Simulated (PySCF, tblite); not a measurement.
# C₃H₄O₂, a complex of two parts: NMR shifts, interaction energy, infrared bands, spin-spin couplings and core binding energies, part 2 of 3

tblite 0.8.0 and PySCF 2.14.0. Atoms count from 0, parts from 1. The steps go on from the part before.

### Step 5. Counterpoise and decomposition: wB97M-D3(BJ)/def2-TZVPD

The job: settings as JSON, then the geometry in Å.

```
{"job": {"kind": "inter", "xc": "wB97M-D3(BJ)", "basis": "def2-TZVPD", "pairs": false}, "charge": 0, "multiplicity": 1, "parts": [{"atoms": "0-4", "charge": 0, "multiplicity": 1}, {"atoms": "5-8", "charge": 0, "multiplicity": 1}]}
O      0.208304    -0.961128    -0.369806
C      0.033804     0.352215    -0.385368
O      0.905177     1.174914    -0.292660
H      1.161287    -1.158811    -0.266926
H     -1.039599     0.598035    -0.499713
C      3.391043    -2.011567    -0.046456
C      3.331003    -0.804104     0.010152
H      3.461772    -3.082516    -0.095447
H      3.228239     0.267017     0.048737
```

Level: wB97M-D3(BJ)/def2-TZVPD interaction energy, counterpoise and uncorrected, gas phase.

Output:

```text
part 1, own basis, geometry of the cluster
coarse grid: 20488 points
cycle   1  E = -189.7273409321  dE =  5.364e-01  |g| = 9.115e-01  |ddm| = 1.662e+00
cycle   2  E = -189.6447593424  dE =  8.258e-02  |g| = 1.210e+00  |ddm| = 1.049e+00
cycle   3  E = -189.8851808396  dE = -2.404e-01  |g| = 1.266e-01  |ddm| = 5.549e-01
cycle   4  E = -189.8874231875  dE = -2.242e-03  |g| = 5.642e-02  |ddm| = 7.523e-02
cycle   5  E = -189.8879672444  dE = -5.441e-04  |g| = 8.076e-03  |ddm| = 3.030e-02
cycle   6  E = -189.8879889535  dE = -2.171e-05  |g| = 1.989e-03  |ddm| = 8.132e-03
cycle   7  E = -189.8879914904  dE = -2.537e-06  |g| = 4.654e-04  |ddm| = 3.598e-03
final grid: 44368 points
cycle   8  E = -189.8879767094  dE = -1.636e-07  |g| = 2.833e-04  |ddm| = 1.646e-03
cycle   9  E = -189.8879767338  dE = -2.441e-08  |g| = 3.301e-04  |ddm| = 4.243e-04
cycle  10  E = -189.8879767521  dE = -1.830e-08  |g| = 6.221e-05  |ddm| = 1.610e-04
cycle  11  E = -189.8879767560  dE = -3.858e-09  |g| = 4.535e-05  |ddm| = 1.389e-04
cycle  12  E = -189.8879767566  dE = -6.165e-10  |g| = 8.631e-06  |ddm| = 5.709e-05
converged SCF energy = -189.8879767566

part 2, own basis, geometry of the cluster
coarse grid: 15304 points
cycle   1  E = -77.3669404523  dE =  8.716e-02  |g| = 2.289e-01  |ddm| = 3.826e+00
cycle   2  E = -77.3785898003  dE = -1.165e-02  |g| = 1.086e-01  |ddm| = 8.600e-01
cycle   3  E = -77.3814193897  dE = -2.830e-03  |g| = 1.657e-02  |ddm| = 1.470e-01
cycle   4  E = -77.3815031773  dE = -8.379e-05  |g| = 2.343e-03  |ddm| = 2.865e-01
cycle   5  E = -77.3815054809  dE = -2.304e-06  |g| = 7.814e-04  |ddm| = 2.073e-02
final grid: 33160 points
cycle   6  E = -77.3815228901  dE =  5.442e-08  |g| = 1.005e-03  |ddm| = 1.035e-02
cycle   7  E = -77.3815227030  dE =  1.871e-07  |g| = 1.350e-03  |ddm| = 3.100e-03
cycle   8  E = -77.3815231292  dE = -4.262e-07  |g| = 1.530e-05  |ddm| = 1.105e-03
cycle   9  E = -77.3815231294  dE = -2.078e-10  |g| = 3.201e-06  |ddm| = 5.115e-04
converged SCF energy = -77.3815231294

part 1, own basis, relaxed alone
coarse grid: 20488 points
cycle   1  E = -189.7280911358  dE =  5.408e-01  |g| = 9.116e-01  |ddm| = 1.661e+00
cycle   2  E = -189.6489261518  dE =  7.916e-02  |g| = 1.203e+00  |ddm| = 1.043e+00
cycle   3  E = -189.8856393020  dE = -2.367e-01  |g| = 1.237e-01  |ddm| = 5.485e-01
cycle   4  E = -189.8877628175  dE = -2.124e-03  |g| = 5.636e-02  |ddm| = 7.418e-02
cycle   5  E = -189.8883049017  dE = -5.421e-04  |g| = 8.010e-03  |ddm| = 3.015e-02
cycle   6  E = -189.8883262956  dE = -2.139e-05  |g| = 1.962e-03  |ddm| = 8.037e-03
cycle   7  E = -189.8883287605  dE = -2.465e-06  |g| = 4.619e-04  |ddm| = 3.526e-03
final grid: 44368 points
cycle   8  E = -189.8883129754  dE = -1.641e-07  |g| = 2.810e-04  |ddm| = 2.244e-03
cycle   9  E = -189.8883129997  dE = -2.425e-08  |g| = 3.284e-04  |ddm| = 4.199e-04
cycle  10  E = -189.8883130177  dE = -1.810e-08  |g| = 6.153e-05  |ddm| = 1.597e-04
cycle  11  E = -189.8883130216  dE = -3.832e-09  |g| = 4.459e-05  |ddm| = 1.302e-04
cycle  12  E = -189.8883130222  dE = -5.838e-10  |g| = 8.450e-06  |ddm| = 5.367e-05
converged SCF energy = -189.8883130222

part 2, own basis, relaxed alone
coarse grid: 15304 points
cycle   1  E = -77.3670540638  dE =  9.290e-02  |g| = 2.304e-01  |ddm| = 4.135e+00
cycle   2  E = -77.3787789258  dE = -1.172e-02  |g| = 1.098e-01  |ddm| = 9.647e-01
cycle   3  E = -77.3816653475  dE = -2.886e-03  |g| = 1.648e-02  |ddm| = 1.634e-01
cycle   4  E = -77.3817484622  dE = -8.311e-05  |g| = 2.266e-03  |ddm| = 3.068e-01
cycle   5  E = -77.3817507999  dE = -2.338e-06  |g| = 2.364e-04  |ddm| = 1.964e-02
final grid: 33160 points
cycle   6  E = -77.3817673484  dE = -4.875e-08  |g| = 7.684e-05  |ddm| = 9.017e-03
cycle   7  E = -77.3817673522  dE = -3.835e-09  |g| = 2.856e-05  |ddm| = 2.450e-03
cycle   8  E = -77.3817673525  dE = -3.049e-10  |g| = 2.670e-05  |ddm| = 5.373e-04
converged SCF energy = -77.3817673525

cluster
final grid: 77528 points
cycle   1  E = -267.2751606614  dE = -6.143e-03  |g| = 3.046e-02  |ddm| = 1.292e+00
cycle   2  E = -267.2756289513  dE = -4.683e-04  |g| = 1.725e-02  |ddm| = 2.798e-01
cycle   3  E = -267.2756996578  dE = -7.071e-05  |g| = 1.040e-02  |ddm| = 5.195e-02
cycle   4  E = -267.2757309275  dE = -3.127e-05  |g| = 2.576e-03  |ddm| = 3.427e-02
cycle   5  E = -267.2757334203  dE = -2.493e-06  |g| = 9.923e-04  |ddm| = 1.156e-02
cycle   6  E = -267.2757336467  dE = -2.264e-07  |g| = 3.004e-04  |ddm| = 1.917e-03
cycle   7  E = -267.2757336811  dE = -3.436e-08  |g| = 1.241e-04  |ddm| = 1.159e-03
cycle   8  E = -267.2757336851  dE = -4.061e-09  |g| = 4.700e-05  |ddm| = 3.453e-04
cycle   9  E = -267.2757336858  dE = -6.409e-10  |g| = 1.686e-05  |ddm| = 7.617e-05
converged SCF energy = -267.2757336858

part 1 in the basis of the cluster
final grid: 77528 points
cycle   1  E = -189.8880294918  dE = -5.395e-05  |g| = 1.113e-03  |ddm| = 6.950e-01
cycle   2  E = -189.8880299750  dE = -4.832e-07  |g| = 1.413e-04  |ddm| = 7.402e-02
cycle   3  E = -189.8880299860  dE = -1.098e-08  |g| = 5.392e-05  |ddm| = 8.159e-03
cycle   4  E = -189.8880299864  dE = -4.285e-10  |g| = 2.709e-05  |ddm| = 3.621e-04
converged SCF energy = -189.8880299864

part 2 in the basis of the cluster
final grid: 77528 points
cycle   1  E = -77.3816034021  dE = -8.161e-05  |g| = 1.920e-03  |ddm| = 3.405e-01
cycle   2  E = -77.3816073221  dE = -3.920e-06  |g| = 4.610e-04  |ddm| = 4.880e-02
cycle   3  E = -77.3816075918  dE = -2.697e-07  |g| = 1.090e-04  |ddm| = 1.149e-02
cycle   4  E = -77.3816075958  dE = -3.953e-09  |g| = 2.160e-05  |ddm| = 1.191e-03
cycle   5  E = -77.3816075961  dE = -3.647e-10  |g| = 4.456e-06  |ddm| = 5.257e-04
converged SCF energy = -77.3816075961

Interaction energy (kcal/mol)
  counterpoise       -5.418
  uncorrected        -5.506
  dispersion part    -1.593
  deformation         0.369
  binding            -5.049

Decomposition of the uncorrected value (kcal/mol)
  electrostatic      -8.647
  Pauli               8.948
  orbital            -4.215
  dispersion         -1.593

Charge of each part in the cluster: -0.019 0.019
```

It took 59 s on 1 thread of Arm Neoverse V1, shared host; peak memory 0.68 GiB.

Contacts at this geometry (a selection, picked against the atoms' radii; other short pairs can be missing):

```csv
atoms,distance (Å),kind (by distance and angle),angle (°)
H3···C6,2.22,inside the van der Waals sum,–
```

The decomposition goes in steps from the parts' own densities: electrostatics between them unchanged, then the rise on making their orbitals orthogonal (called Pauli here; it holds the exchange-correlation between the parts too, so it can be small or negative at long range), then orbital relaxation, then the dispersion term. Charges of the parts share the cluster's density out in proportion to the parts' own densities.

The SCF energies in the log hold no dispersion term; the tabulated energies do.

The parts:

```csv
part,SMILES,deformation (kcal/mol),HOMO alone (eV),charge in the cluster (e)
1,O=CO,0.21,-11.12,-0.019
2,C#C,0.15,-10.79,0.019
```

### Step 6. Interaction energy: PBE0-D3(BJ)/def2-TZVPD

The job: settings as JSON, then the geometry in Å.

```
{"job": {"kind": "inter", "xc": "PBE0", "basis": "def2-TZVPD", "disp": "d3bj"}, "charge": 0, "multiplicity": 1, "parts": [{"atoms": "0-4", "charge": 0, "multiplicity": 1}, {"atoms": "5-8", "charge": 0, "multiplicity": 1}]}
O      0.208304    -0.961128    -0.369806
C      0.033804     0.352215    -0.385368
O      0.905177     1.174914    -0.292660
H      1.161287    -1.158811    -0.266926
H     -1.039599     0.598035    -0.499713
C      3.391043    -2.011567    -0.046456
C      3.331003    -0.804104     0.010152
H      3.461772    -3.082516    -0.095447
H      3.228239     0.267017     0.048737
```

With the program's defaults for keys left out, this is: PBE0-D3(BJ)/def2-TZVPD interaction energy, counterpoise and uncorrected, gas phase.

Output:

```text
part 1, own basis, geometry of the cluster
coarse grid: 4504 points
cycle   1  E = -189.5034556199  dE =  5.240e-01  |g| = 8.769e-01  |ddm| = 1.633e+00
cycle   2  E = -189.1511135029  dE =  3.523e-01  |g| = 1.633e+00  |ddm| = 1.266e+00
cycle   3  E = -189.6301852175  dE = -4.791e-01  |g| = 2.749e-01  |ddm| = 8.810e-01
cycle   4  E = -189.6429398654  dE = -1.275e-02  |g| = 7.618e-02  |ddm| = 1.655e-01
cycle   5  E = -189.6438881451  dE = -9.483e-04  |g| = 1.244e-02  |ddm| = 3.891e-02
cycle   6  E = -189.6439191235  dE = -3.098e-05  |g| = 3.280e-03  |ddm| = 8.322e-03
cycle   7  E = -189.6439212303  dE = -2.107e-06  |g| = 7.089e-04  |ddm| = 2.161e-03
final grid: 44368 points
cycle   8  E = -189.6414249759  dE = -1.781e-05  |g| = 9.098e-03  |ddm| = 4.260e-02
cycle   9  E = -189.6413948604  dE =  3.012e-05  |g| = 1.589e-02  |ddm| = 1.044e-02
cycle  10  E = -189.6414378403  dE = -4.298e-05  |g| = 1.979e-03  |ddm| = 7.264e-03
cycle  11  E = -189.6414385276  dE = -6.873e-07  |g| = 2.854e-04  |ddm| = 1.006e-03
cycle  12  E = -189.6414385405  dE = -1.287e-08  |g| = 5.757e-05  |ddm| = 1.428e-04
cycle  13  E = -189.6414385412  dE = -6.888e-10  |g| = 1.073e-05  |ddm| = 4.177e-05
converged SCF energy = -189.6414385412

part 2, own basis, geometry of the cluster
coarse grid: 3416 points
cycle   1  E = -77.2344698565  dE =  9.359e-02  |g| = 3.117e-01  |ddm| = 2.190e+00
cycle   2  E = -77.2385162047  dE = -4.046e-03  |g| = 2.794e-01  |ddm| = 7.176e-01
cycle   3  E = -77.2594444897  dE = -2.093e-02  |g| = 1.430e-02  |ddm| = 3.065e-01
cycle   4  E = -77.2594953020  dE = -5.081e-05  |g| = 2.993e-03  |ddm| = 1.081e-01
cycle   5  E = -77.2594933573  dE =  1.945e-06  |g| = 4.008e-03  |ddm| = 4.757e-03
cycle   6  E = -77.2594974152  dE = -4.058e-06  |g| = 7.993e-05  |ddm| = 2.354e-03
final grid: 33160 points
cycle   7  E = -77.2559259348  dE = -1.393e-05  |g| = 3.137e-03  |ddm| = 1.422e-01
cycle   8  E = -77.2559264452  dE = -5.104e-07  |g| = 2.757e-03  |ddm| = 1.194e-02
cycle   9  E = -77.2559284564  dE = -2.011e-06  |g| = 2.605e-04  |ddm| = 5.017e-03
cycle  10  E = -77.2559284498  dE =  6.607e-09  |g| = 3.014e-04  |ddm| = 7.440e-04
cycle  11  E = -77.2559284728  dE = -2.305e-08  |g| = 1.127e-05  |ddm| = 2.264e-04
cycle  12  E = -77.2559284729  dE = -2.834e-11  |g| = 5.884e-07  |ddm| = 6.190e-05
converged SCF energy = -77.2559284729

part 1, own basis, relaxed alone
coarse grid: 4504 points
cycle   1  E = -189.5043232138  dE =  5.270e-01  |g| = 8.772e-01  |ddm| = 1.634e+00
cycle   2  E = -189.1630614116  dE =  3.413e-01  |g| = 1.618e+00  |ddm| = 1.251e+00
cycle   3  E = -189.6312713966  dE = -4.682e-01  |g| = 2.678e-01  |ddm| = 8.640e-01
cycle   4  E = -189.6433286597  dE = -1.206e-02  |g| = 7.596e-02  |ddm| = 1.621e-01
cycle   5  E = -189.6442738380  dE = -9.452e-04  |g| = 1.233e-02  |ddm| = 3.868e-02
cycle   6  E = -189.6443043597  dE = -3.052e-05  |g| = 3.218e-03  |ddm| = 8.279e-03
cycle   7  E = -189.6443063813  dE = -2.022e-06  |g| = 6.886e-04  |ddm| = 2.111e-03
final grid: 44368 points
cycle   8  E = -189.6417148424  dE = -1.687e-05  |g| = 8.949e-03  |ddm| = 4.724e-02
cycle   9  E = -189.6416846734  dE =  3.017e-05  |g| = 1.582e-02  |ddm| = 1.034e-02
cycle  10  E = -189.6417273894  dE = -4.272e-05  |g| = 1.895e-03  |ddm| = 7.231e-03
cycle  11  E = -189.6417280192  dE = -6.298e-07  |g| = 2.866e-04  |ddm| = 9.688e-04
cycle  12  E = -189.6417280322  dE = -1.302e-08  |g| = 5.831e-05  |ddm| = 1.490e-04
cycle  13  E = -189.6417280329  dE = -7.075e-10  |g| = 1.145e-05  |ddm| = 4.187e-05
converged SCF energy = -189.6417280329

part 2, own basis, relaxed alone
coarse grid: 3416 points
cycle   1  E = -77.2343657468  dE =  9.838e-02  |g| = 3.139e-01  |ddm| = 2.080e+00
cycle   2  E = -77.2384470722  dE = -4.081e-03  |g| = 2.813e-01  |ddm| = 8.099e-01
cycle   3  E = -77.2596304615  dE = -2.118e-02  |g| = 1.420e-02  |ddm| = 3.388e-01
cycle   4  E = -77.2596820032  dE = -5.154e-05  |g| = 1.741e-03  |ddm| = 1.155e-01
cycle   5  E = -77.2596826150  dE = -6.118e-07  |g| = 9.151e-05  |ddm| = 2.867e-03
final grid: 33160 points
cycle   6  E = -77.2561391141  dE = -1.416e-05  |g| = 3.153e-03  |ddm| = 1.510e-01
cycle   7  E = -77.2561396385  dE = -5.243e-07  |g| = 2.766e-03  |ddm| = 9.631e-03
cycle   8  E = -77.2561416624  dE = -2.024e-06  |g| = 2.388e-04  |ddm| = 5.628e-03
cycle   9  E = -77.2561416561  dE =  6.262e-09  |g| = 2.806e-04  |ddm| = 7.933e-04
cycle  10  E = -77.2561416761  dE = -1.995e-08  |g| = 1.186e-05  |ddm| = 1.939e-04
cycle  11  E = -77.2561416761  dE = -3.055e-11  |g| = 5.885e-07  |ddm| = 6.465e-05
converged SCF energy = -77.2561416761

cluster
final grid: 77528 points
cycle   1  E = -266.9044645329  dE = -6.970e-03  |g| = 3.443e-02  |ddm| = 1.272e+00
cycle   2  E = -266.9044363561  dE =  2.818e-05  |g| = 4.111e-02  |ddm| = 1.483e-01
cycle   3  E = -266.9047661096  dE = -3.298e-04  |g| = 1.632e-02  |ddm| = 4.281e-02
cycle   4  E = -266.9048284695  dE = -6.236e-05  |g| = 2.256e-03  |ddm| = 1.792e-02
cycle   5  E = -266.9048290236  dE = -5.541e-07  |g| = 1.884e-03  |ddm| = 5.500e-03
cycle   6  E = -266.9048296984  dE = -6.748e-07  |g| = 5.391e-04  |ddm| = 1.910e-03
cycle   7  E = -266.9048297476  dE = -4.921e-08  |g| = 1.510e-04  |ddm| = 6.628e-04
cycle   8  E = -266.9048297518  dE = -4.159e-09  |g| = 3.187e-05  |ddm| = 1.964e-04
cycle   9  E = -266.9048297520  dE = -2.000e-10  |g| = 8.065e-06  |ddm| = 4.641e-05
converged SCF energy = -266.9048297520

part 1 in the basis of the cluster
final grid: 77528 points
cycle   1  E = -189.6414933734  dE = -5.510e-05  |g| = 3.889e-04  |ddm| = 6.129e-01
cycle   2  E = -189.6414934220  dE = -4.867e-08  |g| = 5.015e-05  |ddm| = 2.020e-02
cycle   3  E = -189.6414934218  dE =  2.108e-10  |g| = 6.549e-05  |ddm| = 7.239e-04
cycle   4  E = -189.6414934226  dE = -7.223e-10  |g| = 1.751e-05  |ddm| = 4.309e-05
converged SCF energy = -189.6414934226

part 2 in the basis of the cluster
final grid: 77528 points
cycle   1  E = -77.2559937376  dE = -6.780e-05  |g| = 6.724e-04  |ddm| = 3.568e-01
cycle   2  E = -77.2559941029  dE = -3.653e-07  |g| = 2.816e-04  |ddm| = 1.528e-02
cycle   3  E = -77.2559941206  dE = -1.772e-08  |g| = 1.569e-04  |ddm| = 1.320e-03
cycle   4  E = -77.2559941264  dE = -5.760e-09  |g| = 5.996e-05  |ddm| = 2.963e-04
cycle   5  E = -77.2559941273  dE = -9.073e-10  |g| = 3.103e-06  |ddm| = 3.788e-05
converged SCF energy = -77.2559941273

Interaction energy (kcal/mol)
  counterpoise       -5.728
  uncorrected        -5.806
  dispersion part    -1.121
  deformation         0.316
  binding            -5.412

Decomposition of the uncorrected value (kcal/mol)
  electrostatic      -8.433
  Pauli               8.352
  orbital            -4.603
  dispersion         -1.121

Charge of each part in the cluster: -0.020 0.020
```

Run time: 26 s. Hardware: 1 thread of Arm Neoverse V1, shared host; peak memory 0.68 GiB.

In short: -5.73 kcal/mol with counterpoise, basis-set superposition error 0.08.

### Step 7. Infrared spectrum: PBE0-D3(BJ)/def2-SVPD

The job: settings as JSON, then the geometry in Å.

```
{"job": {"kind": "irdft", "xc": "PBE0", "basis": "def2-SVPD", "disp": "d3bj", "grid": 2}, "charge": 0, "multiplicity": 1, "parts": [{"atoms": "0-4", "charge": 0, "multiplicity": 1}, {"atoms": "5-8", "charge": 0, "multiplicity": 1}]}
O      0.208304    -0.961128    -0.369806
C      0.033804     0.352215    -0.385368
O      0.905177     1.174914    -0.292660
H      1.161287    -1.158811    -0.266926
H     -1.039599     0.598035    -0.499713
C      3.391043    -2.011567    -0.046456
C      3.331003    -0.804104     0.010152
H      3.461772    -3.082516    -0.095447
H      3.228239     0.267017     0.048737
```

Level: PBE0-D3(BJ)/def2-SVPD harmonic vibrations by differences of gradients, gas phase.

Output:

```text
coarse grid: 7912 points
cycle   1  E = -266.4223966419  dE =  5.952e-01  |g| = 8.537e-01  |ddm| = 5.682e+00
cycle   2  E = -266.1296390181  dE =  2.928e-01  |g| = 1.507e+00  |ddm| = 2.001e+00
cycle   3  E = -266.5527188236  dE = -4.231e-01  |g| = 2.635e-01  |ddm| = 1.310e+00
cycle   4  E = -266.5654608287  dE = -1.274e-02  |g| = 7.807e-02  |ddm| = 2.443e-01
cycle   5  E = -266.5665107552  dE = -1.050e-03  |g| = 2.071e-02  |ddm| = 7.086e-02
cycle   6  E = -266.5665958285  dE = -8.507e-05  |g| = 9.533e-03  |ddm| = 3.029e-02
cycle   7  E = -266.5666174381  dE = -2.161e-05  |g| = 2.686e-03  |ddm| = 1.118e-02
cycle   8  E = -266.5666191972  dE = -1.759e-06  |g| = 3.610e-04  |ddm| = 3.390e-03
final grid: 77528 points
cycle   9  E = -266.6167699024  dE = -1.444e-05  |g| = 9.381e-03  |ddm| = 6.397e-02
cycle  10  E = -266.6167433639  dE =  2.654e-05  |g| = 1.527e-02  |ddm| = 1.925e-02
cycle  11  E = -266.6167860820  dE = -4.272e-05  |g| = 1.968e-03  |ddm| = 1.165e-02
cycle  12  E = -266.6167868626  dE = -7.807e-07  |g| = 3.429e-04  |ddm| = 1.827e-03
cycle  13  E = -266.6167868851  dE = -2.242e-08  |g| = 8.820e-05  |ddm| = 4.844e-04
cycle  14  E = -266.6167868863  dE = -1.251e-09  |g| = 5.658e-05  |ddm| = 1.738e-04
cycle  15  E = -266.6167868871  dE = -8.089e-10  |g| = 1.071e-05  |ddm| = 5.983e-05
converged SCF energy = -266.6167868871

mode    cm-1     km/mol
  1      73.3      0.09
  2      93.2      3.70
  3     118.7      5.22
  4     137.9      3.85
  5     155.7      5.07
  6     664.2     20.22
  7     684.4     11.05
  8     688.2      7.54
  9     772.7    125.77
 10     779.4     10.13
 11     809.4    162.78
 12    1074.3      1.48
 13    1205.2    183.16
 14    1347.7     43.81
 15    1408.8      4.12
 16    1855.8    336.10
 17    2069.5      1.51
 18    3066.0     64.74
 19    3397.0    138.28
 20    3506.8      0.83
 21    3598.9    577.75
```

Run time: 7.3 min. Hardware: 1 thread of Arm Neoverse V1, shared host; peak memory 0.68 GiB.

The strongest bands and the atoms that carry them:

```csv
cm⁻¹,km/mol,atoms
773,125.8,"H8 48 %, H7 41 %"
809,162.8,"H3 39 %, H8 35 %, H7 13 %"
1205,183.2,"O0 44 %, H3 24 %, C1 16 %, H4 11 %"
1856,336.1,"C1 60 %, O2 35 %"
3397,138.3,"H8 55 %, H7 37 %"
3599,577.8,H3 94 %
```

Strongest bands of the parts alone (cm⁻¹, km/mol): part 1: 696 (143), 1165 (237), 1876 (397); part 2: 765 (90), 765 (90), 3418 (101).

On forming the cluster at 298.15 K and 1 atm (harmonic, kcal/mol): zero-point energy +0.85, all enthalpy terms beyond the electronic energy +0.95, −TΔS +7.56.

(Continued in part 3 of 3.)
